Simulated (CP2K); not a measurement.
# One shape, several levels: singlet [BH2]+

We compute a comparison of 4 runs (GFN2-xTB, PM3, PM6, GFN1-xTB) of singlet [BH2]+. 

The calculation is run with CP2K 2026.2.

1 further run of the same task is left out (set aside as unsound or not needed).

## 1. The system as given

The species is [BH2]+ (3 atoms), meant as a singlet with charge +1. SMILES of the parent species: `[BH2]`. Geometry: relaxed at PBE0-D4/def2-TZVP. That shape belongs to the parent species and isn't relaxed for this state.

Bond lengths: B1–H2 1.191 Å, B1–H3 1.191 Å. Angles: H2–B1–H3 129.4°.

## 2. The energy at GFN2-xTB (run 1)

Input file molecule.xyz:

```xyz
3

B      0.265070    -0.167660     0.129730
H      0.292070     1.014920     0.270850
H     -0.557150    -0.847260    -0.400590
```

Input file run.inp:

```
&GLOBAL
 PROJECT run
 RUN_TYPE ENERGY
 PRINT_LEVEL MEDIUM
&END GLOBAL

&FORCE_EVAL
 METHOD Quickstep
 &DFT
  CHARGE 1
  MULTIPLICITY 1
  &QS
   METHOD XTB
   EPS_DEFAULT 1.0E-10
   &XTB
    GFN_TYPE TBLITE
    &TBLITE
     METHOD GFN2
    &END TBLITE
    CHECK_ATOMIC_CHARGES F
   &END XTB
  &END QS
  &POISSON
   PERIODIC NONE
   POISSON_SOLVER ANALYTIC
  &END POISSON
  &SCF
   SCF_GUESS ATOMIC
   EPS_SCF 1.0E-06
   MAX_SCF 150
   ADDED_MOS 4
   &DIAGONALIZATION
    ALGORITHM STANDARD
   &END DIAGONALIZATION
   &MIXING
    METHOD DIRECT_P_MIXING
    ALPHA 0.4
   &END MIXING
   &SMEAR ON
    METHOD FERMI_DIRAC
    ELECTRONIC_TEMPERATURE [K] 300
   &END SMEAR
  &END SCF
  &PRINT
   &MOMENTS
    PERIODIC F
    REFERENCE COM
    MAX_MOMENT 1
   &END MOMENTS
   &MO ON
    ENERGIES T
    OCCUPATION_NUMBERS T
    NDIGITS 6
    &EACH
     QS_SCF 0
    &END EACH
    ADD_LAST NUMERIC
   &END MO
   &HIRSHFELD OFF
   &END HIRSHFELD
  &END PRINT
 &END DFT
 &SUBSYS
  &CELL
   ABC [angstrom] 8.8 9.9 8.7
   PERIODIC NONE
  &END CELL
  &TOPOLOGY
   COORD_FILE_NAME molecule.xyz
   COORD_FILE_FORMAT XYZ
   &CENTER_COORDINATES
   &END CENTER_COORDINATES
  &END TOPOLOGY
 &END SUBSYS
&END FORCE_EVAL
```

On the command line:

```
$ OMP_NUM_THREADS=1 cp2k.psmp -i run.inp -o run.out
```

What it wrote:

```text
CP2K| version string:                                       CP2K version 2026.2
[...]
 GLOBAL| Method name                                                        CP2K
[...]
 GLOBAL| Run type                                                         ENERGY
[...]
                             - Atoms:                                          3
[...]
                             - Spherical basis functions:                      6
[...]
 Number of electrons:                                                          4
[...]
  *** SCF run converged in     9 steps ***
[...]
  Fermi energy:                                                -0.77029911179840
[...]
 TB_DIPOLE| Moment [Debye]         -0.55894217       0.35353235      -0.27355999
 TB_DIPOLE| Derivative [a.u.]       0.00000000       0.00000000       0.00000000
[...]
 ENERGY| Total FORCE_EVAL ( QS ) energy [hartree]             -1.617002011919954
[...]
```

Run time: 1.9 s. Hardware: 1 thread of Intel Xeon at 2.70GHz, shared host; peak memory 0.19 GiB.

## 3. A single-point energy at PM3 (run 2)

Input file calc.inp:

```
&global
  project calc
  run_type ENERGY
  print_level MEDIUM
&end global

&force_eval
  method QS
  &dft
    charge 1
    multiplicity 1
    &qs
      method PM3
      eps_default 1.0E-10
      &se
        &coulomb
          cutoff [angstrom] 50
          rc_range [angstrom] 0
        &end coulomb
        &exchange
          cutoff [angstrom] 50
          rc_range [angstrom] 0
        &end exchange
      &end se
    &end qs
    &poisson
      periodic NONE
      poisson_solver ANALYTIC
    &end poisson
    &scf
      scf_guess ATOMIC
      eps_scf 1.0E-07
      max_scf 150
      added_mos 8
      &diagonalization
        algorithm STANDARD
      &end diagonalization
      &mixing
        method DIRECT_P_MIXING
        alpha 0.4
      &end mixing
    &end scf
    &print
      &moments
        periodic F
        reference COM
        max_moment 1
      &end moments
      &mo ON
        energies T
        occupation_numbers T
        ndigits 6
        &each
          qs_scf 0
        &end each
        add_last NUMERIC
      &end mo
      &hirshfeld OFF
      &end hirshfeld
    &end print
  &end dft
  # structure
  &subsys
    &cell
      abc [angstrom] 16.8 17.9 16.7
      periodic NONE
    &end cell
    &coord
      B      0.265070    -0.167660     0.129730
      H      0.292070     1.014920     0.270850
      H     -0.557150    -0.847260    -0.400590
    &end coord
    &topology
      &center_coordinates
      &end center_coordinates
    &end topology
  &end subsys
&end force_eval
```

On the command line:

```
$ OMP_NUM_THREADS=1 cp2k.psmp -i calc.inp -o calc.out
```

What it wrote:

```text
CP2K| version string:                                       CP2K version 2026.2
[...]
 GLOBAL| Method name                                                        CP2K
[...]
 GLOBAL| Run type                                                         ENERGY
[...]
 *** WARNING in qs_environment.F:2210 :: More added MOs requested than     ***
 *** available. The full set of unoccupied MOs will be used. Use           ***
 *** 'ADDED_MOS -1' to always use all available MOs and to get rid of this ***
[...]
                             - Atoms:                                          3
[...]
                             - Spherical basis functions:                      6
[...]
 Number of electrons:                                                          4
[...]
     1 P_Mix/Diag. 0.40E+00    0.0     0.64926429        -1.7773802747 -1.78E+00
[...]
    14 DIIS/Diag.  0.10E-09    0.0     9.7101E-10        -2.8827290936 -4.35E-14
  *** SCF run converged in    14 steps ***
  Core-core repulsion energy [eV]:                             59.57550998258240
  Core Hamiltonian energy [eV]:                               -91.95004131225005
  Two-electron integral energy [eV]:                          -92.13703318275935
  Electronic energy [eV]:                                    -138.01855790362973
  Total energy [eV]:                                          -78.44304792104732
  Atomic reference energy [eV]:                                88.65969623920225
  Heat of formation [kcal/mol]:                               235.60152588916702
[...]
 SE_DIPOLE| Moment [Debye]         -1.07134787       0.67763348      -0.52434354
 SE_DIPOLE| Derivative [a.u.]       0.00000000       0.00000000       0.00000000
 ENERGY| Total FORCE_EVAL ( QS ) energy [hartree]             -2.882729093623341
[...]
```

Wall time 1.3 s (1 thread of Intel Xeon at 2.70GHz, shared host); peak memory 0.18 GiB.

Run 3 isn't shown in full; the table further down has it.

## 4. The energy at GFN1-xTB (run 4)

molecule.xyz is that of step 2.

Input file gas.inp:

```
&GLOBAL
 PROJECT_NAME gas
 RUN_TYPE ENERGY
 PRINT_LEVEL MEDIUM
&END GLOBAL
&FORCE_EVAL
 METHOD QS
 &DFT
  CHARGE 1
  MULTIPLICITY 1
  &QS
   METHOD XTB
   EPS_DEFAULT 1.0E-10
   &XTB
    GFN_TYPE 1
    CHECK_ATOMIC_CHARGES F
   &END XTB
  &END QS
  &POISSON
   PERIODIC NONE
   POISSON_SOLVER ANALYTIC
  &END POISSON
  &SCF
   SCF_GUESS ATOMIC
   EPS_SCF 1.0E-07
   MAX_SCF 80
   ADDED_MOS 8
   &DIAGONALIZATION
    ALGORITHM STANDARD
   &END DIAGONALIZATION
   &MIXING
    METHOD BROYDEN_MIXING
    ALPHA 0.3
    NBUFFER 8
   &END MIXING
  &END SCF
  &PRINT
   &MOMENTS
    PERIODIC F
    REFERENCE COM
    MAX_MOMENT 1
   &END MOMENTS
   &MO ON
    ENERGIES T
    OCCUPATION_NUMBERS T
    NDIGITS 6
    &EACH
     QS_SCF 0
    &END EACH
    ADD_LAST NUMERIC
   &END MO
   &HIRSHFELD OFF
   &END HIRSHFELD
  &END PRINT
 &END DFT
 &SUBSYS
  &CELL
   ABC [angstrom] 8.8 9.9 8.7
   PERIODIC NONE
  &END CELL
  &TOPOLOGY
   COORD_FILE_NAME molecule.xyz
   COORD_FILE_FORMAT XYZ
   &CENTER_COORDINATES
   &END CENTER_COORDINATES
  &END TOPOLOGY
 &END SUBSYS
&END FORCE_EVAL
```

On the command line:

```
$ OMP_NUM_THREADS=1 cp2k.psmp gas.inp > gas.out
```

What it wrote:

```text
CP2K| version string:                                       CP2K version 2026.2
[...]
 GLOBAL| Method name                                                        CP2K
[...]
 GLOBAL| Run type                                                         ENERGY
[...]
 *** WARNING in qs_environment.F:2210 :: More added MOs requested than     ***
 *** available. The full set of unoccupied MOs will be used. Use           ***
 *** 'ADDED_MOS -1' to always use all available MOs and to get rid of this ***
[...]
                             - Atoms:                                          3
[...]
                             - Spherical basis functions:                      8
[...]
 Number of electrons:                                                          4
[...]
     1 NoMix/Diag. 0.30E+00    0.0     0.75011621        -1.7700859663 -1.77E+00
[...]
    17 Broy./Diag. 0.30E+00    0.0     8.9839E-09        -1.8148860893 -1.14E-08
  *** SCF run converged in    17 steps ***
[...]
 TB_DIPOLE| Moment [Debye]         -0.27384935       0.17321045      -0.13402857
 TB_DIPOLE| Derivative [a.u.]       0.00000000       0.00000000       0.00000000
[...]
 ENERGY| Total FORCE_EVAL ( QS ) energy [hartree]             -1.814886089271794
[...]
```

Wall time 2.1 s (1 thread of Intel Xeon at 2.70GHz, shared host); peak memory 0.19 GiB.

## 5. The series

```csv
run,level,SCF convergence threshold,cell,energy (Eh),HOMO energy (eV),LUMO energy (eV),HOMO–LUMO gap (eV),wall time
1,GFN2-xTB,1e-06,"(8.8, 9.9, 8.7)",-1.617002,-22.72,-20.03,2.69,1.9 s
2,PM3,1e-07,"(16.8, 17.9, 16.7)",-2.882729,-19.45,-6.94,12.51,1.3 s
3,PM6,1e-06,"(16.8, 17.9, 16.7)",-2.622655,-18.78,-7.67,11.11,3.9 s
4,GFN1-xTB,1e-07,"(8.8, 9.9, 8.7)",-1.814886,-22.22,-19.16,3.06,2.1 s
```

## 6. What came out

| quantity | value |
| --- | --- |
| run 4: total energy | -1.81489 Eh |
| run 4: HOMO energy | -22.22 eV |
| run 4: LUMO energy | -19.16 eV |
| run 4: HOMO–LUMO gap | 3.06 eV |
| run 4: dispersion energy | -0.57 kJ/mol |

What this shows: The HOMO–LUMO gap runs from 2.69 eV (GFN2-xTB) to 12.51 eV (PM3). Force-field and semi-empirical energies have zeros of their own, so their totals don't compare. All runs together took 9.2 s, the longest 3.9 s.
